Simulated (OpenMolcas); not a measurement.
**BH2SO (SMILES O[B]S), step by step**

We compute a series of 12 runs (UHF/ANO-XS-MB, CASSCF(3,3)/ANO-XS-VDZ, CASPT2[IPEA 0.15](3,3)/ANO-XS-VDZ, MC-PDFT[ftLSDA](3,3)/ANO-XS-VDZ, CASPT2[IPEA 0](3,3)/ANO-XS-VDZ, MRACPF(3,3)/ANO-XS-VDZ, MC-PDFT[tOreLYP](3,3)/ANO-XS-VDZ, SC-NEVPT2(3,3)/ANO-XS-VDZ) of BH2OS. 

Program for the calculation: OpenMolcas 26.06.

1 further run of the same task is left out (it didn't finish).

## 1. The structure to begin with

BH2SO has 5 atoms, charge 0, and is taken as a doublet. SMILES: `O[B]S`. The shape is that of a PBE0-D4/def2-TZVP optimisation. This is a higher conformer, about 7 kJ/mol above the lowest found by a separate search.

Bond lengths: O1–B2 1.334 Å, B2–S3 1.785 Å, O1–H4 0.966 Å, S3–H5 1.356 Å. Angles: O1–B2–S3 132.0°, B2–O1–H4 116.7°, B2–S3–H5 99.8°.

## 2. The energy at UHF/ANO-XS-MB (DKH2) (run 1)

step1.input

```
* BH2OS Hartree-Fock
&GATEWAY
XBAS
O.ANO-XS-MB
B.ANO-XS-MB
S.ANO-XS-MB
H.ANO-XS-MB
End of Basis
ZMAT
O1
B2 1 1.333624
S3 2 1.785014 1 132.01099
H4 1 0.966011 2 116.72795 3 0.01042
H5 3 1.356076 2 99.75164 1 0.00452
End of ZMAT
Finite
&SEWARD
Relativistic = R02E00
&SCF
UHF
Spin = 2
PrOrbitals = 1 2
```

Command:

```console
$ export MOLCAS_MEM=1860
$ pymolcas step1.input > step1.log
```

What it wrote:

```text
--- Start Module: gateway ---
[...]
--- Stop Module: gateway /rc=_RC_ALL_IS_WELL_ ---
--- Start Module: seward ---
[...]
      Basis functions           21
--- Stop Module: seward /rc=_RC_ALL_IS_WELL_ ---
--- Start Module: scf ---
[...]
       Convergence after  11 Iterations
[...]
::    Total SCF energy                               -499.1379174349
[...]
      Total spin, S                                     0.5022243585
[...]
      Total electronic charge=   31.000000
      Total            charge=   -0.000000
[...]
      Dipole Moment (debye):
      Origin of the operator (angstrom)=    0.7490   -0.0000    1.5868
                   X=  2.4998E+00               Y= -2.9904E-04               Z= -1.4223E+00           Total=  2.8761E+00
      Quadrupole Moment (debye*angstrom):
[...]
--- Stop Module: scf /rc=_RC_ALL_IS_WELL_ ---
[...]
```

It took 2.3 s on 1 thread of Arm Neoverse V1, shared host; peak memory 0.37 GiB.

## 3. The excited states at CASSCF(3,3)/ANO-XS-VDZ (DKH2, RICD fitting, 3 states averaged) (run 2)

step2.inp

```
>>> EXPORT MOLCAS_PRINT=2
&GATEWAY
XBAS
O.ANO-XS-MB
B.ANO-XS-MB
S.ANO-XS-MB
H.ANO-XS-MB
End of Basis
ZMAT
O1
B2 1 1.333624
S3 2 1.785014 1 132.01099
H4 1 0.966011 2 116.72795 3 0.01042
H5 3 1.356076 2 99.75164 1 0.00452
End of ZMAT
Finite
&SEWARD
Relativistic = R02E00
&RASSCF
FileOrb = $CurrDir/step1.UnaOrb
Alter = 1
1 17 21
Spin = 2
Nactel = 3 0 0
Inactive = 14
Ras2 = 3
CIRoot = 3 3 1
OrbListing = Nothing
>>> COPY $Project.RunFile RUNFIL1
>>> COPY $Project.RasOrb INPORB
&GATEWAY
XBAS
O.ANO-XS-VDZ
B.ANO-XS-VDZ
S.ANO-XS-VDZ
H.ANO-XS-VDZ
End of Basis
ZMAT
O1
B2 1 1.333624
S3 2 1.785014 1 132.01099
H4 1 0.966011 2 116.72795 3 0.01042
H5 3 1.356076 2 99.75164 1 0.00452
End of ZMAT
RICD
Finite
&SEWARD
Relativistic = R02E00
>>> COPY $Project.RunFile RUNFIL2
&EXPBAS
&RASSCF
FileOrb = $Project.ExpOrb
Spin = 2
Nactel = 3 0 0
Inactive = 14
Ras2 = 3
CIRoot = 3 3 1
OrbListing = Few
```

Command:

```console
$ export MOLCAS_MEM=1860
$ pymolcas step2.inp > step2.log
```

What it wrote, cut to the lines that bear on the results:

```text
--- Start Module: gateway ---
[...]
--- Stop Module: gateway /rc=_RC_ALL_IS_WELL_ ---
[...]
      Basis functions           21
[...]
      Number of active orbitals                  3
[...]
      Spin quantum number                      0.5
[...]
      Active orbitals                            3
[...]
      Number of CSFs                             8
[...]
      Number of root(s) required                 3
[...]
      Convergence after 39 iterations
[...]
      printout of CI-coefficients larger than  0.05 for root  1
      energy=    -499.127135
      conf/sym  111     Coeff  Weight
             1  2u0   0.99475 0.98952
             4  udu   0.06856 0.00470
             6  uud  -0.05771 0.00333
[...]
      Natural orbitals and occupation numbers for root  1
      sym 1:   1.993473   1.000000   0.006527
      Natural orbitals and occupation numbers for root  2
      sym 1:   1.994378   0.010594   0.995028
      Natural orbitals and occupation numbers for root  3
      sym 1:   1.008634   1.942884   0.048482
      ************************************************************************************************************************
      *                                                    Final results                                                     *
[...]
::    RASSCF root number  1 Total energy:   -499.12713531
::    RASSCF root number  2 Total energy:   -498.99235396
::    RASSCF root number  3 Total energy:   -498.90173881
[...]
      Basis functions           35
[...]
--- Start Module: expbas ---
[...]
--- Stop Module: expbas /rc=_RC_ALL_IS_WELL_ ---
[...]
      Convergence after 15 iterations
[...]
      Natural orbitals and occupation numbers for root  1
      sym 1:   1.993644   1.000000   0.006356
      Natural orbitals and occupation numbers for root  2
      sym 1:   1.990662   0.017920   0.991419
      Natural orbitals and occupation numbers for root  3
      sym 1:   1.012099   1.947031   0.040870
      ************************************************************************************************************************
      *                                                    Final results                                                     *
[...]
::    RASSCF root number  1 Total energy:   -499.26523353
::    RASSCF root number  2 Total energy:   -499.13192210
::    RASSCF root number  3 Total energy:   -499.06210966
[...]
      Total electronic charge=   31.000000
      Total            charge=   -0.000000
[...]
```

Run time: 6.9 s. Hardware: 1 thread of Arm Neoverse V1, shared host; peak memory 0.37 GiB.

The roots found:

```csv
excited state,energy (eV)
1,3.628
2,5.527
```

Runs 3 to 11 aren't shown in full; the table further down has their settings and results.

## 4. The energy along one coordinate at CASSCF(3,3)/ANO-XS-VDZ (DKH2, RICD fitting) (run 12)

step12.input

```
* BH2OS CASSCF
>>> COPY $CurrDir/step2.RasOrb $Project.RasOrb
>>> ForEach K in (1, 2, 3, 4, 5, 6, 7, 8)
&GATEWAY
Coord = $CurrDir/point$K.xyz
Basis = ANO-XS-VDZ
Group = NoSym
RICD
&SEWARD
Relativistic = R02E00
&RASSCF
FileOrb = $Project.RasOrb
Spin = 2
Nactel = 3 0 0
Inactive = 14
Ras2 = 3
OrbListing = Nothing
>>> EndDo
```

Command:

```console
$ export MOLCAS_MEM=1860
$ pymolcas step12.input > step12.log
```

What it wrote:

```text
--- Start Module: gateway ---

                                              &GATEWAY

                       available to each process: 1.9 GB of memory, 1 thread

++    Symmetry information:
      ---------------------

                    Character Table for C1

                             E
                    a        1  x, y, xy, Rz, z, xz, Ry, yz, Rx, I
--

++    Basis set information:
      ----------------------

      Basis set label: O.ANO-XS...3S2P.

      Electronic valence basis set:
      ------------------
      Associated Effective Charge   8.000000 au
      Associated Actual Charge      8.000000 au
      Nuclear Model: Finite nucleus - Gaussian distribution
        Gaussian exponent, Xi/bohr**(-2):  5.86314E+08

      Shell  nPrim  nBasis  Cartesian Spherical Contaminant
         s       8       3        X
         p       4       2        X

      Basis set label: B.ANO-XS...3S2P.

[... 209 lines left out ...]
                                         RASSCF iterations: Energy and convergence statistics
[... 37 lines left out ...]
      RASSCF energy for state  1                   -499.29936303
[... 370 lines left out ...]
      Convergence after 11 iterations
[... 37 lines left out ...]
      Final state energy(ies):
[... 367 lines left out ...]
      Note: transformation to natural orbitals
[... 32 lines left out ...]
::    RASSCF root number  1 Total energy:   -499.27496854
[... 368 lines left out ...]
      printout of CI-coefficients larger than  0.05 for root  1
[... 30 lines left out ...]
      Von Neumann Entropy (Root   1) =  0.61346
[... 368 lines left out ...]
      energy=    -499.212091
[... 58 lines left out ...]
      Dipole Moment (debye):
[... 41 lines left out ...]
      Total       -0.5210   0.3505  -0.2814   0.3979   0.0539
--

      Natural Bond Order analysis for root number:  1

++    Natural Bond Order analysis
      ---------------------------
      Based on LoProp computed density
      -------------------------------------------------------------------------------------
      Atom A       Atom B       Bond Order
      -------------------------------------------------------------------------------------
      NBO located      1.000 non-bonded electrons on atom O1
      NBO located      0.995 non-bonded electrons on atom B2
      NBO located      0.999 non-bonded electrons on atom S3
      NBO located      1.000 non-bonded electrons on atom S3
      NBO located      1.000 non-bonded electrons on atom S3
      NBO located      1.000 non-bonded electrons on atom S3
      NBO located      1.000 non-bonded electrons on atom S3
      The remaining    9.436 electrons are to be considered as diffuse
--

--

      Average orbitals are written to the RASORB file
      Natural orbitals for root   1 are written to the RASORB.1 file
      Spin density orbitals for root   1 are written to the SPDORB.1 file

--- Stop Module: rasscf /rc=_RC_NOT_CONVERGED_ ---
--- Module rasscf spent 6 seconds ---

>>> END FOREACH

.#######################.
.# Convergence problem #.
.#######################.

    Timing: Wall=16.28 User=13.22 System=2.23
```

Run time: 17 s. Hardware: 1 thread of Arm Neoverse V1, shared host; peak memory 0.088 GiB.

The iterations ended before the threshold was met.

## 5. Overview of the runs

```csv
run,level,task,integral approximation,partner,energy (Eh),dipole moment (D) of the reference,wall time
1,UHF/ANO-XS-MB (DKH2),energy,none,base,-499.137917,2.88,2.3 s
2,"CASSCF(3,3)/ANO-XS-VDZ (DKH2, RICD fitting, 3 states averaged)",excited,RICD,base,-499.265234,3.17,6.9 s
3,"CASPT2[IPEA 0.15](3,3)/ANO-XS-VDZ (DKH2, RICD fitting, ipea shift 0.15 Eh, pt2 variant SS, 5 states averaged, sigma1 shift 0.2)",excited,RICD,base,-499.492667,3.15,4.5 s
4,"MC-PDFT[ftLSDA](3,3)/ANO-XS-VDZ (DKH2, RICD fitting)",energy,RICD,rattled,-498.681448,2.25,3.9 s
5,"CASPT2[IPEA 0](3,3)/ANO-XS-VDZ (DKH2, RICD fitting, ipea shift 0 Eh, pt2 variant XMS, 3 states averaged)",excited,RICD,base,-499.501282,3.17,3 s
6,"CASSCF(3,3)/ANO-XS-VDZ (DKH2, RICD fitting, 3 states averaged, root 2)",optimise,RICD,base,not converged,–,2 min
7,"MRACPF(3,3)/ANO-XS-VDZ (DKH2)",excited,none,base,-499.517123,3.16,8.4 s
8,"MC-PDFT[tOreLYP](3,3)/ANO-XS-VDZ (DKH2, RICD fitting, 3 states averaged)",excited,RICD,base,-500.448345,–,3.6 s
9,"CASSCF(3,3)/ANO-XS-VDZ (DKH2, RICD fitting)",optimise,RICD,base,-499.297495,3.15,15 s
10,"CASSCF(3,3)/ANO-XS-VDZ (DKH2, RICD fitting, 3 states averaged, root 1)",gradient,RICD,base,-499.265234,3.17,3.3 s
11,"SC-NEVPT2(3,3)/ANO-XS-VDZ (DKH2, RICD fitting, pt2 variant QD-SC-NEVPT2, 3 states averaged)",excited,RICD,base,-499.493214,3.17,2.6 s
12,"CASSCF(3,3)/ANO-XS-VDZ (DKH2, RICD fitting)",scan,RICD,base,not converged,–,17 s
```

## 6. Outcome

| quantity | value |
| --- | --- |
| run 11, SC-NEVPT2(3,3)/ANO-XS-VDZ: energy of the lowest of 3 roots | -499.49321 Eh |
| run 11, SC-NEVPT2(3,3)/ANO-XS-VDZ: dipole moment (CASSCF density) | 3.17 D |
| run 11, SC-NEVPT2(3,3)/ANO-XS-VDZ: lowest excitation energy within this active space | 4.07 eV |

In words: In run 1 the basis is minimal, so the values are rough. All runs together took 3.1 min, the longest 2 min. 2 of the 12 runs did not end normally.
